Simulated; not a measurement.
The input, for the program:

```yaml
crystal:
  periodic: [false, false, false]
  atoms:
    - {symbol: Al, position_ang: [0.000000, 0.016173, 0.919434]}
    - {symbol: C, position_ang: [0.000000, 0.565027, -0.875065]}
    - {symbol: B, position_ang: [0.000000, -0.810360, -1.194541]}
    - {symbol: H, position_ang: [0.000000, 1.525932, -1.372524]}
basis:
  gaussian: {orbitals: STO-3G}
magnetization: {spin_polarized: true, initial_magnetization: 3}
hamiltonian: {pseudopotentials: {relativity: scalar}}
correlation: {method: mp2, electrons: outside_noble_gas}
scf: {lower_state_search: off}
```

```sh
$ dft run in.yaml --threads 1 --pin off --events-out ev --progress --plain --max-ram 2393MiB
```

The program prints:

```
these checks for a lower state are left out or cut short: stability, starts, cluster_reference, orbital_swaps, neighbouring_geometries, increment
240 factors; integrals over basis functions are off by at most 8.0e-5 eV
mean field evaluation 1: about -8199.4470 eV, gradient 1.1e1 eV
mean field evaluation 2: about -8199.4880 eV, gradient 1.1e1 eV
mean field evaluation 4: about -8201.1316 eV, gradient 2.3e0 eV
mean field evaluation 8: about -8201.1047 eV, gradient 1.2e0 eV
mean field evaluation 16: about -8202.4879 eV, gradient 1.8e-5 eV
mean field -8202.48786650 eV, -301.4358692480 hartree, gradient 1.9e-6 eV, S^2 3.770728; 0 other end points of the search recorded, 0 dependent functions left out
7 core orbitals not correlated: weight in the atoms' cores, before any rotation towards them, 1.000 or more for the frozen orbitals, at most 0.000 for the correlated occupied ones
reference -8202.48786650 eV, -301.4358692480 hartree; 7, 4 occupied and 6, 9 virtual orbitals, 240 factors
second order -2.10621504 eV of doubles, -0.00000000 eV of singles
Total energy: -8204.59408154 eV, -301.5132712229 hartree
Relativity: scalar
Checks for a lower state left out: stability, starts, cluster_reference, orbital_swaps, neighbouring_geometries, increment
```

Ran on 1 thread of Intel Xeon, shared host: 0.12 s wall, 0.08 GiB peak host memory.
